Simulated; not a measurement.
The same path of C$_{3}$H$_{4}$F$_{2}$ (9 atoms, charge 0, multiplicity 1) was run twice with different band settings.

Theory: RHF/def2-SVP.

Relaxed end points:

```xyz
9
Properties=species:S:1:pos:R:3
C -0.087 -0.908 -0.709
C 0.462 0.201 0.116
F 1.785 0.306 0.070
C -0.191 1.062 0.864
F -1.511 1.021 0.963
H -1.171 -0.944 -0.630
H 0.328 -1.860 -0.376
H 0.192 -0.767 -1.754
H 0.281 1.844 1.439
```

```xyz
9
Properties=species:S:1:pos:R:3
C -0.087 -0.908 -0.709
C 0.461 0.200 0.116
F 1.785 0.306 0.070
C -0.191 1.062 0.864
F -1.511 1.022 0.963
H 0.194 -0.768 -1.754
H 0.327 -1.861 -0.374
H -1.171 -0.943 -0.632
H 0.281 1.843 1.439
```

Common settings: spring 5.0 eV/Å²; optimiser quadratic models (default); start path through a guess of the saddle point; force threshold 0.03 eV/Å; iteration limit 60; end points relaxed.

| run | movable images | climbing image |
| --- | --- | --- |
| 1 | 5 | yes |
| 2 | 3 | no |

Task: What does each run give, and how far can it be trusted?

Result: Run 1: converged after 29 iterations, highest image 5.424 eV above the first end. Neighbouring images differ by up to 5.3 eV, so the band resolves the path poorly. A vibrational analysis at the climbing image gives one clearly imaginary mode, 1442i cm⁻¹: a first-order saddle point.
Run 2: converged after 24 iterations, highest image 1.999 eV above the first end. Neighbouring images differ by up to 2.0 eV, so the band resolves the path poorly. No image climbed, so the highest image needn't sit at the top of the path. A band with more images between the same ends climbed to 5.42 eV, so this one has probably stepped over the top. So few images can step over the top or miss a turn of the path.

Run times: 5 timed runs behind this took 10 s to 3.3 min of wall time each (median 62 s), on one thread of Intel Xeon Platinum 8488C (Sapphire Rapids). Launch command: `dft run input.yaml --threads 1 --pin off --max-ram 2048MiB --backend cpu --events-out ev --progress --plain --runs-dir out`. The hosts were shared with other jobs. The program was a development build.
